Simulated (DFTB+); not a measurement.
# C5H10 (2-methyl-2-butene): DFTB2 (COSMO acetonitrile, angular grid 194, electronic temperature 10 K, electric field (-0.0025, 0.0007, -0.0038) a.u., filling Gaussian), part 2 of 2

DFTB+ 25.1. The steps go on from the part before.

### Step 3. The triplet at the same level

Input file start.gen:

```
15 C
C H
   1  1     -1.630230      0.181310      1.335770
   2  1     -0.306490     -0.369130      0.913090
   3  1      0.378080     -0.112830     -0.194330
   4  1      1.707170     -0.764510     -0.450760
   5  1     -0.052570      0.815470     -1.290980
   6  2     -2.344670     -0.632400      1.463340
   7  2     -1.530250      0.684220      2.297800
   8  2     -2.038300      0.887810      0.619940
   9  2      0.120080     -1.064160      1.627110
  10  2      1.674620     -1.337210     -1.377410
  11  2      2.483920     -0.007370     -0.559450
  12  2      1.984630     -1.431820      0.360880
  13  2      0.686690      1.606270     -1.418420
  14  2     -0.117130      0.270080     -2.232510
  15  2     -1.015540      1.274270     -1.094070
```

Input file dftb_in.hsd:

```
Geometry = GenFormat {
  <<< "start.gen"
}
Hamiltonian = DFTB {
  SCC = Yes
  SlaterKosterFiles = Type2FileNames {
    Prefix = "slakos/"
    Separator = ""
    Suffix = ".spl"
    LowerCaseTypeName = Yes
  }
  MaxAngularMomentum = {
    C = "p"
    H = "s"
  }
  Charge = 0
  SCCTolerance = 1e-06
  Mixer = Broyden {}
  Filling = Gaussian {
    Temperature [K] = 10
  }
  Solver = DivideAndConquer {}
  SpinPolarisation = Colinear {
    UnpairedElectrons = 2
  }
  SpinConstants = {
    ShellResolvedSpin = No
    C = -0.023
    H = -0.072
  }
  Solvation = Cosmo {
    Solvent = fromName {
      "acetonitrile"
    }
    RadiiScaling = {
      C = 1.1
      H = 1.1
    }
    AngularGrid = 194
    FreeEnergyShift [kcal/mol] = 0.0
    Solver = DomainDecomposition {
      MaxMoment = 10
      Accuracy = 1e-08
    }
  }
  ElectricField = {
    External = {
      Strength [au] = 0.004602
      Direction = -0.5432 0.1521 -0.8257
    }
  }
}
Analysis = {
  PrintForces = Yes
  CM5 = {}
}
Options = {
  WriteResultsTag = Yes
}
InputVersion = 25.1
```

Launch:

```
$ dftb+ > run.log
```

What it wrote:

```text
|  DFTB+ development version (commit: a23bfb2)

Reading input file 'dftb_in.hsd'
Parser version: 14

--------------------------------------------------------------------------------
Reading SK-files:
./slakos/cc.spl
./slakos/ch.spl
./slakos/hh.spl
Done.

Processed input in HSD format written to 'dftb_pin.hsd'

Starting initialization...
--------------------------------------------------------------------------------
OpenMP threads:              1
Chosen random seed:          269231963
Current stacksize:           unlimited
Mode:                        Static calculation
Self consistent charges:     Yes
SCC-tolerance:                 0.100000E-05
Max. scc iterations:                    100
Shell resolved Hubbard:      No
Spin polarisation:           Yes
Nr. of up electrons:            16.000000
Nr. of down electrons:          14.000000
Periodic boundaries:         No
Electronic solver:           Divide and Conquer
Mixer:                       Broyden mixer
Mixing parameter:                  0.200000
Nr. of chrg. vec. in memory:            100
Max. SCC-cycles:                        100
Electronic temperature:              0.316682E-04 H      0.861734E-03 eV
Initial charges:             Set automatically (system chrg:   0.000E+00)
Included shells:             C:  s, p
                             H:  s
Solvation:                   conductor like screening model
Dielectric constant:           3.750000E+01
Free energy shift:             0.000000E+00 H      0.000000E+00 eV
Grid points:                   2.910000E+03 total           194 per atom
Solver:                      domain decomposition
SASA model:                  No
Solvated fields rescaled:    Yes
Spin coupling constants:     C   1(s)-1(s):  -0.230000E-01
                             C   1(s)-2(p):  -0.230000E-01
                             C   2(p)-1(s):  -0.230000E-01
                             C   2(p)-2(p):  -0.230000E-01
                             H   1(s)-1(s):  -0.720000E-01
Extra options:
                             Mulliken analysis
                             Force calculation
Force type                   original
                             External static electric field specified
Field strength:                0.681217E-02
Direction:                   -0.543205 0.152101-0.825708

--------------------------------------------------------------------------------

***  Geometry step: 0

 iSCC Total electronic   Diff electronic      SCC error
    1   -0.12385365E+02    0.00000000E+00    0.85418334E+00
    2   -0.12391189E+02   -0.12385365E+02    0.13203508E+00
    3   -0.12392200E+02   -0.58237923E-02    0.95007235E-01
    4   -0.12393102E+02   -0.10113895E-02    0.17543987E-01
    5   -0.12393134E+02   -0.90161251E-03    0.49643816E-02
    6   -0.12393135E+02   -0.31806442E-04    0.33077866E-02
    7   -0.12393136E+02   -0.16993916E-05    0.38399503E-03
    8   -0.12393136E+02   -0.69415227E-06    0.49148315E-03
    9   -0.12393136E+02   -0.96711990E-08    0.50013109E-04
   10   -0.12393136E+02   -0.82125400E-08    0.13997025E-04
   11   -0.12393136E+02   -0.29473313E-10    0.14885671E-04
   12   -0.12393136E+02   -0.13491430E-09    0.10339810E-05
   13   -0.12393136E+02    0.87055696E-10    0.14013294E-06

Total Energy:                      -12.1637460332 H         -330.9924 eV
Extrapolated to 0K:                -12.1637460332 H         -330.9924 eV
Total Mermin free energy:          -12.1637460332 H         -330.9924 eV
Force related energy:              -12.1637460332 H         -330.9924 eV

Cavity information written to dftbp.cosmo

--------------------------------------------------------------------------------
--------------------------------------------------------------------------------
SCC                                    +       0.40 ( 95.5%)       0.41 ( 95.6%)
Post-SCC processing                    +       0.01 (  3.2%)       0.01 (  3.0%)
--------------------------------------------------------------------------------
Missing                                +       0.01 (  1.3%)       0.01 (  1.4%)
Total                                  =       0.42 (100.0%)       0.43 (100.0%)
--------------------------------------------------------------------------------
```

detailed.out:

```text
Gaussian distribution function

Calculation with static geometry

********************************************************************************
 iSCC Total electronic   Diff electronic      SCC error
   13   -0.12393136E+02    0.87055696E-10    0.14013294E-06
********************************************************************************

 Total charge:     0.00000000

 Atomic gross charges (e)
 Atom           Charge
    1      -0.16455556
    2      -0.14083934
    3      -0.07078317
    4      -0.17756206
    5      -0.17342991
    6       0.08561356
    7       0.06188828
    8       0.08939293
    9       0.04374212
   10       0.08657543
   11       0.06427865
   12       0.04019712
   13       0.07720937
   14       0.09933319
   15       0.07893940

 CM5 corrected atomic gross charges (e)
 Atom           Charge
    1      -0.31265994
    2      -0.20320891
    3      -0.09746738
    4      -0.32406643
    5      -0.32005082
    6       0.13732002
    7       0.11361292
    8       0.14270449
    9       0.10096668
   10       0.13897463
   11       0.11663734
   12       0.09316457
   13       0.12967871
   14       0.15181610
   15       0.13257800

Nr. of electrons (up):     16.00000000
Atom populations (up)
 Atom       Population
    1       2.06031411
    2       2.55422570
    3       2.47831770
    4       2.06613557
    5       2.06814669
    6       0.48659285
    7       0.49653060
    8       0.45663168
    9       0.45329424
   10       0.48003303
   11       0.49084262
   12       0.48120760
   13       0.48835214
   14       0.47780140
   15       0.46157408

l-shell populations (up)
 Atom Sh.   l       Population
    1   1   0       0.61733050
    1   2   1       1.44298361
    2   1   0       0.62129021
    2   2   1       1.93293549
    3   1   0       0.59784206
    3   2   1       1.88047564
    4   1   0       0.62016925
    4   2   1       1.44596632
    5   1   0       0.61993660
    5   2   1       1.44821010
    6   1   0       0.48659285
    7   1   0       0.49653060
    8   1   0       0.45663168
    9   1   0       0.45329424
   10   1   0       0.48003303
   11   1   0       0.49084262
   12   1   0       0.48120760
   13   1   0       0.48835214
   14   1   0       0.47780140
   15   1   0       0.46157408

Orbital populations (up)
 Atom Sh.   l   m       Population  Label
    1   1   0   0       0.61733050  s
    1   2   1  -1       0.48697353  p_y
    1   2   1   0       0.48694142  p_z
    1   2   1   1       0.46906866  p_x
    2   1   0   0       0.62129021  s
    2   2   1  -1       0.76817632  p_y
    2   2   1   0       0.58388565  p_z
    2   2   1   1       0.58087351  p_x
    3   1   0   0       0.59784206  s
    3   2   1  -1       0.74918653  p_y
    3   2   1   0       0.56504256  p_z
    3   2   1   1       0.56624655  p_x
    4   1   0   0       0.62016925  s
    4   2   1  -1       0.48188941  p_y
    4   2   1   0       0.48884718  p_z
    4   2   1   1       0.47522972  p_x
    5   1   0   0       0.61993660  s
    5   2   1  -1       0.47832015  p_y
    5   2   1   0       0.47900396  p_z
    5   2   1   1       0.49088599  p_x
    6   1   0   0       0.48659285  s
    7   1   0   0       0.49653060  s
    8   1   0   0       0.45663168  s
    9   1   0   0       0.45329424  s
   10   1   0   0       0.48003303  s
   11   1   0   0       0.49084262  s
   12   1   0   0       0.48120760  s
   13   1   0   0       0.48835214  s
   14   1   0   0       0.47780140  s
   15   1   0   0       0.46157408  s

Nr. of electrons (down):     14.00000000
Atom populations (down)
 Atom       Population
    1       2.10424145
    2       1.58661364
    3       1.59246547
    4       2.11142649
    5       2.10528322
    6       0.42779359
    7       0.44158112
    8       0.45397539
    9       0.50296364
   10       0.43339154
   11       0.44487873
   12       0.47859528
   13       0.43443849
   14       0.42286541
   15       0.45948652

l-shell populations (down)
 Atom Sh.   l       Population
    1   1   0       0.63126420
    1   2   1       1.47297726
    2   1   0       0.59429639
    2   2   1       0.99231725
    3   1   0       0.57849334
    3   2   1       1.01397213
    4   1   0       0.63260183
    4   2   1       1.47882466
    5   1   0       0.63259791
    5   2   1       1.47268531
    6   1   0       0.42779359
    7   1   0       0.44158112
    8   1   0       0.45397539
    9   1   0       0.50296364
   10   1   0       0.43339154
   11   1   0       0.44487873
   12   1   0       0.47859528
   13   1   0       0.43443849
   14   1   0       0.42286541
   15   1   0       0.45948652

Orbital populations (down)
 Atom Sh.   l   m       Population  Label
    1   1   0   0       0.63126420  s
    1   2   1  -1       0.48804642  p_y
    1   2   1   0       0.49371244  p_z
    1   2   1   1       0.49121840  p_x
    2   1   0   0       0.59429639  s
    2   2   1  -1       0.24615279  p_y
    2   2   1   0       0.37997052  p_z
    2   2   1   1       0.36619394  p_x
    3   1   0   0       0.57849334  s
    3   2   1  -1       0.26423194  p_y
    3   2   1   0       0.37771694  p_z
    3   2   1   1       0.37202325  p_x
    4   1   0   0       0.63260183  s
    4   2   1  -1       0.48749903  p_y
    4   2   1   0       0.49359357  p_z
    4   2   1   1       0.49773206  p_x
    5   1   0   0       0.63259791  s
    5   2   1  -1       0.48399646  p_y
    5   2   1   0       0.49453784  p_z
    5   2   1   1       0.49415101  p_x
    6   1   0   0       0.42779359  s
    7   1   0   0       0.44158112  s
    8   1   0   0       0.45397539  s
    9   1   0   0       0.50296364  s
   10   1   0   0       0.43339154  s
   11   1   0   0       0.44487873  s
   12   1   0   0       0.47859528  s
   13   1   0   0       0.43443849  s
   14   1   0   0       0.42286541  s
   15   1   0   0       0.45948652  s

Spin  up
Fermi level:                         0.1133842383 H            3.0853 eV
Band energy:                        -6.2094831344 H         -168.9686 eV
TS:                                  0.0000000000 H            0.0000 eV
Band free energy (E-TS):            -6.2094831344 H         -168.9686 eV
Extrapolated E(0K):                 -6.2094831344 H         -168.9686 eV
Input / Output electrons (up):     16.0000000000     16.0000000000

Spin  down
Fermi level:                        -0.2477795988 H           -6.7424 eV
Band energy:                        -5.7756130466 H         -157.1624 eV
TS:                                  0.0000000000 H            0.0000 eV
Band free energy (E-TS):            -5.7756130466 H         -157.1624 eV
Extrapolated E(0K):                 -5.7756130466 H         -157.1624 eV
Input / Output electrons (down):     14.0000000000     14.0000000000

Energy H0:                         -12.3747318232 H         -336.7336 eV
Energy SCC:                          0.0096024421 H            0.2613 eV
Energy SPIN:                        -0.0205435176 H           -0.5590 eV
Energy ext. field:                  -0.0032653999 H           -0.0889 eV
Solvation energy:                   -0.0041979142 H           -0.1142 eV
Total Electronic energy:           -12.3931362128 H         -337.2344 eV
Repulsive energy:                    0.2293901796 H            6.2420 eV
Total energy:                      -12.1637460332 H         -330.9924 eV
Extrapolated to 0:                 -12.1637460332 H         -330.9924 eV
Total Mermin free energy:          -12.1637460332 H         -330.9924 eV
Force related energy:              -12.1637460332 H         -330.9924 eV

Non-constrained calculation

SCC converged

Total Forces
    1      0.028357474664     -0.005884621900     -0.019648395730
    2     -0.161995654282     -0.042703228789      0.233592380852
    3      0.149660796630      0.060332552470     -0.249028022862
    4     -0.026169626424      0.008111733281      0.011230801884
    5     -0.000623411041     -0.016654453552      0.025832080856
    6     -0.009818794530     -0.006491859885      0.004148266355
    7     -0.003067919451      0.004786895136      0.012328678787
    8     -0.002513204712      0.003763309874     -0.003954146183
    9      0.006691846555     -0.009895859928      0.009201051991
   10      0.003705850473     -0.005564202934     -0.009633735505
   11      0.011238996190      0.005484143120     -0.003349874074
   12      0.003168028595     -0.005177989535      0.005449699901
   13      0.006925803166      0.008948922682     -0.005730133658
   14      0.000204684847     -0.001823649128     -0.011564206036
   15     -0.005764870681      0.002768309087      0.001125553422

Maximal derivative component:        0.249028E+00 au

Dipole moment:   -0.38071898    0.34439508   -0.54543455 au
Dipole moment:   -0.96769121    0.87536504   -1.38635645 Debye

 Effective external E field:         0.0068121711 au     0.350296E+10 V/m
```

It wrote band.out:

```text
 KPT            1  SPIN            1  KWEIGHT    1.0000000000000000     
     1    -19.1049  1.00000
     2    -16.9405  1.00000
     3    -15.4363  1.00000
     4    -14.6118  1.00000
     5    -11.8699  1.00000
     6    -10.6307  1.00000
     7    -10.2096  1.00000
     8    -10.1397  1.00000
     9     -9.5325  1.00000
    10     -8.8793  1.00000
    11     -8.7846  1.00000
    12     -8.7097  1.00000
    13     -8.3788  1.00000
    14     -7.9029  1.00000
    15     -6.7168  1.00000
    16     -1.1205  1.00000
    17      7.2912  0.00000
    18      8.6408  0.00000
    19      9.3779  0.00000
    20      9.4786  0.00000
    21      9.5906  0.00000
    22     10.3412  0.00000
    23     10.4799  0.00000
    24     11.6562  0.00000
    25     12.1309  0.00000
    26     13.9214  0.00000
    27     15.3469  0.00000
    28     16.1919  0.00000
    29     18.3976  0.00000
    30     27.9912  0.00000

 KPT            1  SPIN            2  KWEIGHT    1.0000000000000000     
     1    -18.3998  1.00000
     2    -16.6391  1.00000
     3    -15.3120  1.00000
     4    -14.1970  1.00000
     5    -11.4904  1.00000
     6    -10.2709  1.00000
     7     -9.9105  1.00000
     8     -9.8293  1.00000
     9     -9.4064  1.00000
    10     -8.7512  1.00000
    11     -8.6460  1.00000
    12     -8.5330  1.00000
    13     -8.1028  1.00000
    14     -7.6741  1.00000
    15     -5.8108  0.00000
    16     -0.0666  0.00000
    17      7.5760  0.00000
    18      8.7148  0.00000
    19      9.5301  0.00000
    20      9.5683  0.00000
    21      9.6917  0.00000
    22     10.4650  0.00000
    23     10.5877  0.00000
    24     11.8958  0.00000
    25     12.4450  0.00000
    26     14.2161  0.00000
    27     15.5458  0.00000
    28     16.4512  0.00000
    29     18.8380  0.00000
    30     29.0987  0.00000
```

Run time: 0.46 s. Hardware: 1 thread of Intel Xeon 6975P-C (Granite Rapids), shared host.

Atomic charges (e):

| atom | Mulliken | CM5 |
| --- | --- | --- |
| C1 | -0.165 | -0.313 |
| C2 | -0.141 | -0.203 |
| C3 | -0.071 | -0.097 |
| C4 | -0.178 | -0.324 |
| C5 | -0.173 | -0.320 |
| H6 | +0.086 | +0.137 |
| H7 | +0.062 | +0.114 |
| H8 | +0.089 | +0.143 |
| H9 | +0.044 | +0.101 |
| H10 | +0.087 | +0.139 |
| H11 | +0.064 | +0.117 |
| H12 | +0.040 | +0.093 |
| H13 | +0.077 | +0.130 |
| H14 | +0.099 | +0.152 |
| H15 | +0.079 | +0.133 |

### Step 4. Results

The summary covers parts 1 to 2.

Level: DFTB2 (COSMO acetonitrile, angular grid 194, electronic temperature 10 K, electric field (-0.0025, 0.0007, -0.0038) a.u., filling Gaussian).

| quantity | value |
| --- | --- |
| singlet: total energy | -12.35400 Eh |
| singlet: dipole moment | 1.85 D |
| singlet: solvent term in the energy | -8.1 kJ/mol |
| singlet: largest force on an atom | 1.834 eV/Å |
| triplet: total energy | -12.16375 Eh |
| triplet: dipole moment | 1.90 D |
| triplet: solvent term in the energy | -11.0 kJ/mol |
| triplet: largest force on an atom | 15.259 eV/Å |
| vertical energy of the triplet above the singlet | 5.177 eV |

In words: At this shape the triplet lies 5.18 eV (119 kcal/mol) above the singlet. The largest force (singlet) is 1.83 eV/Å: the shape isn't a stationary point for this species at this level. The dipole (singlet) comes from point charges on the atoms alone, without atomic dipoles, so it is partial. The dipole (triplet) comes from point charges on the atoms alone, without atomic dipoles, so it is partial. Mulliken charges (triplet) run from -0.18 on C4 to +0.10 on H14.
